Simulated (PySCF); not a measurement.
**C3H4ClF (SMILES C/C(F)=C/Cl) at 4 levels**

Wanted: a comparison of 4 runs (HF/3-21G, B3LYP/6-31G*, BLYP/cc-pVDZ, PBE0/def2-SVP) of C3H4ClF. 

Program for the calculation: PySCF 2.14.0.

## 1. Starting point

The species is C3H4ClF (9 atoms), meant as a singlet with charge 0. As SMILES, `C/C(F)=C/Cl`. Geometry: relaxed at GFN2-xTB.

Bond lengths: C1–C2 1.495 Å, C2–F3 1.348 Å, C2–C4 1.326 Å, C4–Cl5 1.719 Å, C1–H6 1.088 Å, C1–H7 1.086 Å, C1–H8 1.088 Å, C4–H9 1.077 Å. Some angles: C1–C2–F3 113.9°, C1–C2–C4 125.7°, F3–C2–C4 120.4°, C2–C4–Cl5 124.0°, C2–C1–H6 110.7°, C2–C1–H7 109.0°, C2–C1–H8 110.8°, C2–C4–H9 120.9°, Cl5–C4–H9 115.1°, H6–C1–H7 108.9°.

## 2. Energy and forces at HF/3-21G (run 1)

Contents of geometry.xyz:

```xyz
9

C      0.184690    -1.195050     0.075240
C      0.302620     0.264040    -0.226810
F      1.399290     0.587680    -0.941010
C     -0.555540     1.203200     0.147980
Cl    -0.375860     2.872680    -0.222160
H      0.211920    -1.369840     1.148820
H      1.014790    -1.720860    -0.388250
H     -0.749080    -1.595200    -0.313660
H     -1.432840     0.953350     0.719830
```

Contents of run.py:

```python
from pyscf import gto

mol = gto.M(
    atom='geometry.xyz',
    max_memory=1860,
    basis='3-21g',
    verbose=4,
)

mf = mol.RHF()
mf.conv_tol = 1e-10
mf.kernel()
if not mf.converged:
    mf = mf.newton().run(mf.mo_coeff, mf.mo_occ)

energy = mf.e_tot
print('E = %.10f Eh' % energy)
grad = mf.nuc_grad_method().kernel()
mf.analyze()
```

On the command line:

```console
OMP_NUM_THREADS=1 python run.py
```

The log of the run:

```text
PySCF version 2.14.0

[... 88 lines left out ...]
MO #2   energy= -26.1852417715833  occ= 2
[... 10 lines left out ...]
MO #13  energy= -0.961223597944633 occ= 2
[... 10 lines left out ...]
MO #24  energy= -0.361151739151507 occ= 2
[... 10 lines left out ...]
MO #35  energy= 0.798807903486538  occ= 0
[... 10 lines left out ...]
MO #46  energy= 1.27440258504035   occ= 0
[... 10 lines left out ...]
MO #57  energy= 4.14837432044638   occ= 0
[... 69 lines left out ...]
Dipole moment(X, Y, Z, Debye): -1.25260, -3.16691,  1.25848
```

It took 2.2 s on 1 thread of Intel Xeon at 2.70GHz, shared host; peak memory 0.13 GiB.

## 3. Energy and gradient at B3LYP/6-31G(d) (spherical functions) (run 2)

Contents of start.xyz:

```xyz
9

C      0.184690    -1.195050     0.075240
C      0.302620     0.264040    -0.226810
F      1.399290     0.587680    -0.941010
C     -0.555540     1.203200     0.147980
Cl    -0.375860     2.872680    -0.222160
H      0.211920    -1.369840     1.148820
H      1.014790    -1.720860    -0.388250
H     -0.749080    -1.595200    -0.313660
H     -1.432840     0.953350     0.719830
```

Contents of job.py:

```python
import pyscf.grad
from pyscf import gto, dft

system = gto.M(
    atom='start.xyz',
    spin=0,
    max_memory=1860,
    basis='6-31g*',
    verbose=4,
)

mf = dft.RKS(system)
mf.xc = 'b3lyp'
mf.conv_tol = 1e-10
mf.grids.level = 5
mf.kernel()
if not mf.converged:
    mf = mf.newton().run(mf.mo_coeff, mf.mo_occ)

e_final = mf.e_tot
print('E = %.10f Eh' % e_final)
grad = mf.Gradients().kernel()
mf.analyze()
```

On the command line:

```console
OMP_NUM_THREADS=1 python job.py
```

The log of the run:

```text
PySCF version 2.14.0

[... 103 lines left out ...]
MO #2   energy= -24.7053239490822  occ= 2
[... 15 lines left out ...]
MO #18  energy= -0.434548327566339 occ= 2
[... 15 lines left out ...]
MO #34  energy= 0.383086814961484  occ= 0
[... 15 lines left out ...]
MO #50  energy= 0.876471224303356  occ= 0
[... 15 lines left out ...]
MO #66  energy= 1.81106594558341   occ= 0
[... 15 lines left out ...]
MO #82  energy= 3.09904048831088   occ= 0
[... 94 lines left out ...]
Dipole moment(X, Y, Z, Debye): -0.86531, -2.48202,  0.91673
```

Wall time 39 s (1 thread of Intel Xeon at 2.70GHz, shared host); peak memory 0.81 GiB.

Run 3 isn't shown in full; the table further down has it.

## 4. Energy and forces at PBE0/def2-SVP (run 4)

Contents of input.py:

```python
import pyscf.grad
from pyscf import gto, dft

mol = gto.M(
    atom=[
    ('C', (0.184690, -1.195050, 0.075240)),
    ('C', (0.302620, 0.264040, -0.226810)),
    ('F', (1.399290, 0.587680, -0.941010)),
    ('C', (-0.555540, 1.203200, 0.147980)),
    ('Cl', (-0.375860, 2.872680, -0.222160)),
    ('H', (0.211920, -1.369840, 1.148820)),
    ('H', (1.014790, -1.720860, -0.388250)),
    ('H', (-0.749080, -1.595200, -0.313660)),
    ('H', (-1.432840, 0.953350, 0.719830)),
],
    verbose=3,
    max_memory=1860,
    basis='def2-svp',
    spin=0,
    charge=0,
)

mf = dft.RKS(mol)
mf.xc = 'pbe0'
mf.grids.level = 5
mf.conv_tol = 1e-10
mf.kernel()
if not mf.converged:
    mf = mf.newton().run(mf.mo_coeff, mf.mo_occ)

etot = mf.e_tot
print('E(%s) = %.9f' % ('PBE0', etot))
grad = mf.Gradients().kernel()
mf.analyze()
```

On the command line:

```console
OMP_NUM_THREADS=1 python input.py
```

The log of the run:

```text
converged SCF energy = -676.044148491962
[... 23 lines left out ...]
MO #14  energy= -0.605503326527741 occ= 2
[... 15 lines left out ...]
MO #30  energy= 0.148000158269308  occ= 0
[... 15 lines left out ...]
MO #46  energy= 0.677146224679938  occ= 0
[... 15 lines left out ...]
MO #62  energy= 1.4010022161753    occ= 0
[... 15 lines left out ...]
MO #78  energy= 2.09747112709305   occ= 0
[... 15 lines left out ...]
MO #94  energy= 3.8439994551234    occ= 0
[... 10 lines left out ...]
Dipole moment(X, Y, Z, Debye): -0.99350, -2.33141,  0.97263
```

Wall time 35 s (1 thread of Intel Xeon at 2.70GHz, shared host); peak memory 0.93 GiB.

## 5. All runs side by side

| run | level | integration grid | energy (Eh) | dipole moment (D) | HOMO energy (eV) | LUMO energy (eV) | wall time |
| --- | --- | --- | --- | --- | --- | --- | --- |
| 1 | HF/3-21G | – | -671.450986 | 3.63 | -9.83 | 4.28 | 2.2 s |
| 2 | B3LYP/6-31G* (spherical functions) | 5 | -676.727033 | 2.78 | -6.55 | 0.26 | 39 s |
| 3 | BLYP/cc-pVDZ | 5 | -676.675467 | 2.46 | -5.41 | -0.47 | 47 s |
| 4 | PBE0/def2-SVP | 5 | -676.044148 | 2.71 | -6.90 | 0.25 | 35 s |

## 6. Results

| quantity | value |
| --- | --- |
| run 4: total energy | -676.04415 Eh |
| run 4: dipole moment | 2.71 D |
| run 4: HOMO energy | -6.90 eV |
| run 4: LUMO energy | 0.25 eV |
| run 4: HOMO–LUMO gap | 7.15 eV |
| run 4: largest force on an atom | 1.041 eV/Å |

In words: The dipole moment (its size) runs from 2.46 D (BLYP/cc-pVDZ) to 3.63 D (HF/3-21G). The two ends differ in method and basis. The HOMO–LUMO gap runs from 4.93 eV (BLYP/cc-pVDZ) to 14.11 eV (HF/3-21G). Totals of different functionals can't be ranked against each other. All runs together took 2 min, the longest 47 s.
